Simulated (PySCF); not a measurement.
**One shape, several levels: SiO2 (silicon dioxide molecule)**

We compute a comparison of 4 runs (HF/3-21G, B3LYP/6-31G*, SVWN5/cc-pVTZ, wB97M-V/cc-pVTZ) of SiO2 (silicon dioxide molecule). 

The calculation is run with PySCF 2.14.0.

2 further runs of the same task are left out: 2 set aside as unsound or not needed.

### 1 Starting point

SiO2 has 3 atoms, charge 0, and is taken as a singlet. SMILES: `O=[Si]=O`. The coordinates come from a PBE0-D4/def2-TZVP relaxation.

Bond lengths: O1–Si2 1.506 Å, Si2–O3 1.506 Å. Angles: O1–Si2–O3 180.0°.

### 2 A single-point energy at HF/3-21G (run 1)

input.py

```python
from pyscf import gto, scf

mol = gto.M(
    atom=[
    ('O', (0.697730, 1.229600, 0.518760)),
    ('Si', (-0.000010, 0.000000, -0.000000)),
    ('O', (-0.697730, -1.229610, -0.518760)),
],
    verbose=4,
    charge=0,
    basis='3-21g',
    max_memory=1860,
    spin=0,
)

myscf = scf.RHF(mol)
myscf.conv_tol = 1e-10
myscf.kernel()
if not myscf.converged:
    myscf = myscf.newton().run(myscf.mo_coeff, myscf.mo_occ)

e_final = myscf.e_tot
print('E = %.10f Eh' % e_final)
```

Command:

```bash
$ OMP_NUM_THREADS=1 python input.py
```

Log:

```text
PySCF version 2.14.0

[... 55 lines left out ...]
converged SCF energy = -436.218429952827
E = -436.2184299528 Eh
```

Wall time 0.59 s (1 thread of Arm Neoverse V2, shared host); peak memory 0.1 GiB.

### 3 The energy at B3LYP/6-31G(d) (spherical functions) (run 2)

mol.xyz

```xyz
3
O2Si
O      0.697730     1.229600     0.518760
Si    -0.000010     0.000000     0.000000
O     -0.697730    -1.229610    -0.518760
```

run.py

```python
from pyscf import gto, dft

mol = gto.Mole()
mol.atom = 'mol.xyz'
mol.spin = 0
mol.max_memory = 1860
mol.basis = '6-31g*'
mol.verbose = 4
mol.build()

myscf = dft.RKS(mol, xc='b3lyp')
myscf.conv_tol = 1e-10
myscf.grids.level = 5
myscf.kernel()
if not myscf.converged:
    myscf = myscf.newton().run(myscf.mo_coeff, myscf.mo_occ)

etot = myscf.e_tot
print('E = %.10f Eh' % etot)
```

Command:

```bash
$ OMP_NUM_THREADS=1 python run.py
```

Log:

```text
PySCF version 2.14.0

[... 71 lines left out ...]
converged SCF energy = -439.922790594834
E = -439.9227905948 Eh
```

Run time: 4.5 s. Hardware: 1 thread of Arm Neoverse V2, shared host; peak memory 0.26 GiB.

Run 3 isn't shown in full; the table further down has it.

### 4 The energy at wB97M-V/cc-pVTZ (run 4)

calc.py

```python
# O=[Si]=O
from pyscf import gto, dft

molecule = gto.M(
    atom='O 0.697730 1.229600 0.518760; Si -0.000010 0.000000 -0.000000; O -0.697730 -1.229610 -0.518760',
    basis='cc-pvtz',
    max_memory=1860,
    verbose=3,
    charge=0,
)

ks = dft.RKS(molecule)
ks.xc = 'wb97m-v'
ks.grids.level = 5
ks.conv_tol = 1e-10
ks.nlcgrids.level = 1
ks.kernel()
if not ks.converged:
    ks = ks.newton().run(ks.mo_coeff, ks.mo_occ)

e_final = ks.e_tot
print(f'total energy: {e_final:.8f} hartree')
```

Command:

```bash
$ OMP_NUM_THREADS=1 python calc.py
```

Log:

```text
converged SCF energy = -439.963513884694
total energy: -439.96351388 hartree
```

Wall time 38 s (1 thread of Arm Neoverse V2, shared host); peak memory 0.48 GiB.

### 5 All runs side by side

```
run                               level  integration grid  nlc grid  energy (Eh)  dipole moment (D)  HOMO energy (eV)  LUMO energy (eV)  wall time
  1                            HF/3-21G                 –         –  -436.218430               0.00            -12.55              0.70     0.59 s
  2  B3LYP/6-31G* (spherical functions)                 5         –  -439.922791               0.00             -9.25             -3.46      4.5 s
  3                       SVWN5/cc-pVTZ                 5         –  -437.819577               0.00             -8.50             -4.49      6.9 s
  4                     wB97M-V/cc-pVTZ                 5         1  -439.963514               0.00            -12.19             -1.23       38 s
```

### 6 Outcome

```
            quantity          value
 run 4: total energy  -439.96351 Eh
run 4: dipole moment         0.00 D
  run 4: HOMO energy      -12.19 eV
  run 4: LUMO energy       -1.23 eV
run 4: HOMO–LUMO gap       10.96 eV
```

What this shows: The HOMO–LUMO gap runs from 4.01 eV (SVWN5/cc-pVTZ) to 13.25 eV (HF/3-21G). The two ends differ in method and basis. Totals of different functionals can't be ranked against each other. All runs together took 50 s, the longest 38 s.
